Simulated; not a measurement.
Born–Oppenheimer molecular dynamics of CH₄NSi (7 atoms, charge 0, multiplicity 2). It starts from a relaxed structure.

Level of theory: UKS PBE0-D4/def2-SVP.

| Item | Value |
| --- | --- |
| ensemble | NVE (velocity Verlet) |
| time step | 0.5 fs |
| steps asked | 144 |
| starting velocities drawn for | 300 K |
| masses | H 2.014 u |
| seed | 400939 |

Frames 2.5 fs apart, positions in Å, forces in eV/Å.

Velocities at 40.0 fs (Å/ps):

```
C 1.57 0.87 1.16
N -1.81 -0.36 -0.61
Si 0.94 -1.83 1.54
H -2.73 6.75 -9.65
H 0.00 -2.55 7.40
H -3.96 11.33 -1.07
H -3.19 7.34 -20.91
```

```xyz
7
Properties=species:S:1:pos:R:3:forces:R:3 time_fs=40.0 energy_less_start_eV=0.090 T=161
C -0.582 0.055 -0.726 -0.50 0.40 0.82
N -1.143 -0.460 0.579 0.51 0.54 -0.92
Si 0.593 0.089 0.663 0.12 0.11 0.76
H -0.375 -0.764 -1.414 -0.19 -0.19 -0.51
H -1.090 0.953 -1.179 0.30 -0.80 0.28
H 1.614 -0.976 0.899 -0.14 0.08 -0.24
H 0.828 1.297 1.512 -0.09 -0.12 -0.17
7
Properties=species:S:1:pos:R:3:forces:R:3 time_fs=42.5 energy_less_start_eV=0.061 T=205
C -0.579 0.058 -0.722 -0.18 -0.42 0.66
N -1.146 -0.460 0.575 0.58 0.47 -0.85
Si 0.596 0.084 0.668 -0.43 0.40 0.40
H -0.385 -0.750 -1.445 -0.25 0.02 -0.17
H -1.086 0.937 -1.157 0.03 -0.19 0.03
H 1.604 -0.949 0.894 0.27 -0.36 -0.12
H 0.819 1.315 1.458 -0.02 0.07 0.05
7
Properties=species:S:1:pos:R:3:forces:R:3 time_fs=45.0 energy_less_start_eV=0.069 T=194
C -0.577 0.058 -0.714 0.22 -1.34 0.32
N -1.147 -0.457 0.568 0.55 0.34 -0.67
Si 0.597 0.081 0.673 -0.75 0.57 0.13
H -0.402 -0.734 -1.480 -0.28 0.26 0.27
H -1.082 0.915 -1.134 -0.33 0.58 -0.26
H 1.602 -0.932 0.884 0.54 -0.63 -0.02
H 0.809 1.334 1.406 0.05 0.22 0.24
7
Properties=species:S:1:pos:R:3:forces:R:3 time_fs=47.5 energy_less_start_eV=0.059 T=209
C -0.575 0.053 -0.704 0.14 -1.18 -0.24
N -1.145 -0.454 0.558 0.41 0.12 -0.36
Si 0.597 0.079 0.679 -0.57 0.53 0.07
H -0.427 -0.712 -1.508 -0.22 0.19 0.42
H -1.087 0.910 -1.119 -0.29 0.66 -0.21
H 1.615 -0.933 0.874 0.43 -0.52 0.01
H 0.801 1.360 1.360 0.09 0.21 0.31
7
Properties=species:S:1:pos:R:3:forces:R:3 time_fs=50.0 energy_less_start_eV=0.045 T=230
C -0.571 0.042 -0.696 -0.33 -0.03 -0.81
N -1.142 -0.450 0.547 0.20 -0.14 0.04
Si 0.596 0.077 0.685 -0.03 0.37 0.15
H -0.459 -0.684 -1.524 -0.12 -0.16 0.22
H -1.099 0.922 -1.108 0.15 0.07 0.13
H 1.640 -0.949 0.864 0.03 -0.12 0.01
H 0.795 1.391 1.324 0.10 0.01 0.26
7
Properties=species:S:1:pos:R:3:forces:R:3 time_fs=52.5 energy_less_start_eV=0.083 T=173
C -0.569 0.030 -0.691 -0.60 0.98 -1.06
N -1.138 -0.446 0.535 -0.04 -0.40 0.44
Si 0.594 0.077 0.691 0.48 0.26 0.20
H -0.495 -0.662 -1.534 -0.04 -0.52 -0.11
H -1.107 0.937 -1.095 0.48 -0.37 0.35
H 1.666 -0.968 0.854 -0.37 0.29 0.02
H 0.792 1.423 1.295 0.09 -0.25 0.18
7
Properties=species:S:1:pos:R:3:forces:R:3 time_fs=55.0 energy_less_start_eV=0.112 T=127
C -0.570 0.023 -0.692 -0.44 1.11 -1.09
N -1.134 -0.444 0.526 -0.21 -0.58 0.74
Si 0.594 0.077 0.698 0.68 0.24 0.07
H -0.531 -0.654 -1.547 -0.01 -0.56 -0.16
H -1.102 0.942 -1.071 0.47 -0.28 0.27
H 1.681 -0.979 0.845 -0.58 0.50 0.05
H 0.792 1.448 1.271 0.09 -0.43 0.12
7
Properties=species:S:1:pos:R:3:forces:R:3 time_fs=57.5 energy_less_start_eV=0.104 T=140
C -0.573 0.021 -0.698 0.00 0.36 -0.97
N -1.131 -0.445 0.520 -0.25 -0.64 0.86
Si 0.595 0.078 0.704 0.51 0.26 -0.22
H -0.568 -0.663 -1.564 0.02 -0.26 0.12
H -1.083 0.939 -1.040 0.17 0.28 -0.02
H 1.680 -0.976 0.837 -0.53 0.46 0.11
H 0.795 1.460 1.252 0.09 -0.45 0.12
7
Properties=species:S:1:pos:R:3:forces:R:3 time_fs=60.0 energy_less_start_eV=0.093 T=157
C -0.576 0.021 -0.709 0.33 -0.50 -0.58
N -1.129 -0.448 0.517 -0.14 -0.58 0.76
Si 0.597 0.079 0.711 -0.01 0.31 -0.61
H -0.605 -0.679 -1.577 0.06 0.09 0.38
H -1.060 0.945 -1.009 -0.11 0.79 -0.30
H 1.663 -0.960 0.833 -0.23 0.18 0.18
H 0.800 1.460 1.235 0.10 -0.29 0.16
7
Properties=species:S:1:pos:R:3:forces:R:3 time_fs=62.5 energy_less_start_eV=0.085 T=169
C -0.578 0.019 -0.723 0.21 -0.46 0.00
N -1.128 -0.454 0.517 0.07 -0.42 0.50
Si 0.599 0.081 0.716 -0.69 0.35 -0.99
H -0.639 -0.692 -1.579 0.10 0.25 0.33
H -1.038 0.973 -0.986 -0.02 0.54 -0.32
H 1.639 -0.938 0.834 0.21 -0.25 0.27
H 0.808 1.451 1.224 0.12 -0.01 0.22
7
Properties=species:S:1:pos:R:3:forces:R:3 time_fs=65.0 energy_less_start_eV=0.097 T=150
C -0.579 0.015 -0.737 -0.14 0.35 0.71
N -1.126 -0.462 0.520 0.30 -0.21 0.18
Si 0.600 0.083 0.718 -1.20 0.30 -1.27
H -0.671 -0.699 -1.573 0.11 0.16 0.00
H -1.017 1.015 -0.973 0.27 -0.27 -0.20
H 1.622 -0.924 0.843 0.52 -0.55 0.33
H 0.820 1.441 1.219 0.14 0.23 0.26
7
Properties=species:S:1:pos:R:3:forces:R:3 time_fs=67.5 energy_less_start_eV=0.111 T=129
C -0.580 0.013 -0.747 -0.33 0.92 1.30
N -1.123 -0.470 0.523 0.46 0.00 -0.07
Si 0.598 0.087 0.719 -1.20 0.05 -1.33
H -0.699 -0.702 -1.566 0.11 0.04 -0.31
H -0.988 1.050 -0.966 0.39 -0.82 -0.14
H 1.619 -0.926 0.862 0.46 -0.49 0.33
H 0.836 1.438 1.222 0.11 0.30 0.22
```

Of the whole run (72 fs, mean temperature of the second half 168 K): The conserved energy stayed within 0.057 meV per atom of its start (net change 0.02 meV per atom), so the integration is sound. The temperature averaged 0.56 of the 300 K drawn at the start: a run that starts near a minimum puts about half its kinetic energy into the potential. A run of 0.072 ps of so small a system gives no equilibrium averages.

The run took 16 min on 1 thread of AMD EPYC (Zen 3), on a shared host, peak memory 0.16 GiB.
